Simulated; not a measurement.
A made-up structure of C$_{3}$H$_{5}$O (charge +1), singlet:

```xyz
9
angstrom
C -0.5137 0.5200 -0.7284
C -0.1574 -0.3482 0.4983
C 1.2507 -0.4788 0.6542
O 2.3563 -0.5621 0.7492
H -0.1440 0.0706 -1.6486
H 3.1358 -1.1272 0.8673
H -0.1221 1.5303 -0.6219
H -0.5234 0.0783 1.4442
H -0.5450 -1.3751 0.4219
```

It is relaxed with PBE-D4/def2-SVP and then PBE0-D4/def2-TZVP. Atoms count as bonded within 1.22 times the sum of their covalent radii (H–H: 0.88 Å). The end point is not checked to be a true minimum.

Task: Does its bonding change? (A judgement: the text doesn't fix the answer.)

Result: By the calculation: Yes. Formed: C1–C3; broken: none.

Where it ends: The first stage lowers the energy by 4.85 eV in 10 steps. It ends as C₃H₅O ([OH][C]1[CH2][CH2]1), total charge +1:
```
9
angstrom
C 0.1175 0.3983 -0.5847
C -0.2098 -0.4792 0.6618
C 1.1155 -0.2420 0.1916
O 2.3466 -0.4136 0.3019
H -0.0946 -0.0021 -1.5751
H 2.6033 -0.9801 1.0582
H 0.0232 1.4803 -0.5036
H -0.5236 0.0135 1.5810
H -0.6406 -1.4671 0.5053
```

Labels in which every atom is bracketed show which atoms are joined, not bond orders.

For scale, one of the runs: PBE0-D4/def2-TZVP relaxation, 154 basis functions, launched by `dft run in.yaml --threads 2 --pin off --events-out ev --progress --plain --max-ram 4352MiB`. Hardware: 2 CPU threads of an Arm Neoverse V1, shared host. Wall time about 37 s.
